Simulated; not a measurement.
Input (CCSD(T)/6-31G):

Input:
```yaml
crystal:
  periodic: [false, false, false]
  atoms:
    - {symbol: S, position_ang: [-1.55175709, 0.11465571, 0.05605209]}
    - {symbol: C, position_ang: [-0.00600553, -0.19561927, -0.38176004]}
    - {symbol: S, position_ang: [1.55400916, -0.04129848, 0.08710793]}
basis:
  gaussian:
    orbitals: 6-31G
total_charge: -1
magnetization: {spin_polarized: true, initial_magnetization: 1}
correlation: {method: ccsd_t, electrons: outside_noble_gas}
```

Output:

```
WARN dft: RAYON_NUM_THREADS=1 ignored (pool sized by the plan → 1); use --threads N
Functional definition: HF
integrals: 0.01 GiB planned
407 factors; integrals over basis functions are off by at most 1.1e-4 eV
mean field: 0.09 GiB planned
mean field evaluation 1: about -22659.5473 eV, gradient 1.8e1 eV
mean field evaluation 2: about -22659.5538 eV, gradient 1.8e1 eV
mean field evaluation 4: about -22661.8901 eV, gradient 2.2e0 eV
mean field evaluation 8: about -22662.0182 eV, gradient 2.5e-1 eV
mean field evaluation 16: about -22660.8766 eV, gradient 1.3e1 eV
mean field evaluation 32: about -22661.4974 eV, gradient 1.6e0 eV
mean field evaluation 64: about -22657.0675 eV, gradient 1.1e1 eV
mean field evaluation 96: about -22657.8204 eV, gradient 3.2e-3 eV
mean field evaluation 128: about -22660.9768 eV, gradient 5.6e-1 eV
mean field evaluation 160: about -22658.4637 eV, gradient 1.1e-3 eV
mean field evaluation 192: about -22658.2805 eV, gradient 4.3e-2 eV
mean field evaluation 224: about -22657.1779 eV, gradient 6.3e0 eV
mean field evaluation 256: about -22657.2839 eV, gradient 1.0e1 eV
mean field evaluation 288: about -22658.4637 eV, gradient 1.1e-2 eV
mean field evaluation 320: about -22658.5292 eV, gradient 4.4e-2 eV
mean field -22662.02157189 eV, -832.8139318969 hartree, gradient 1.2e-6 eV, S^2 0.771042; 8 other end points of the search recorded, 0 dependent functions left out
determinant -22662.02157189 eV, -832.8139318969 hartree, with singles and doubles -22667.34079569 eV, -833.0094097662 hartree
determinant -22661.00093928 eV, -832.7764243405 hartree, with singles and doubles -22666.32027888 eV, -832.9719064650 hartree
determinant -22658.75406812 eV, -832.6938533483 hartree, with singles and doubles -22663.61685091 eV, -832.8725573197 hartree
determinant -22658.53620276 eV, -832.6858469438 hartree, with singles and doubles -22663.48436556 eV, -832.8676885728 hartree
11 core orbitals not correlated
reference -22662.02157189 eV, -832.8139318969 hartree; 9, 8 occupied and 15, 16 virtual orbitals, 407 factors
second order -4.86916599 eV of doubles, -0.00000000 eV of singles
coupled cluster: 0.06 GiB planned
cycle   1  -5.31949188 eV  change   -2.7e-4 eV  update   9.8e-4
cycle   2  -5.31982048 eV  change   -3.3e-4 eV  update   6.7e-4
cycle   3  -5.31985819 eV  change   -3.8e-5 eV  update   2.3e-4
cycle   4  -5.31992183 eV  change   -6.4e-5 eV  update   8.9e-5
cycle   5  -5.32004644 eV  change   -1.2e-4 eV  update   2.6e-5
cycle   6  -5.32006665 eV  change   -2.0e-5 eV  update   8.5e-6
coupled cluster: 0.06 GiB planned
perturbative correction -0.22898231 eV, -0.0084149445 hartree
Total energy: -22667.57062084 eV, -833.0178556847 hartree
```
